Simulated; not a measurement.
The molecule SH, multiplicity 2 (the spin of the measured ground state).

D_e counts from the fitted minimum to each atom's lowest state at the same level, without counterpoise.

Cores are frozen in the correlated methods.

Programs: an electronic-structure code with Gaussian orbitals. Values without a source in brackets are computed.

### Question
What bond energy D_e does BHLYP/def2-TZVPP give?

### Answer
359 kJ/mol

### Question
Predict the bond energy D_e from CCSD(T)/def2-TZVPP.

### Answer
355 kJ/mol

### Question
What bond energy D_e does B3LYP/def2-TZVPP give?

### Answer
369 kJ/mol
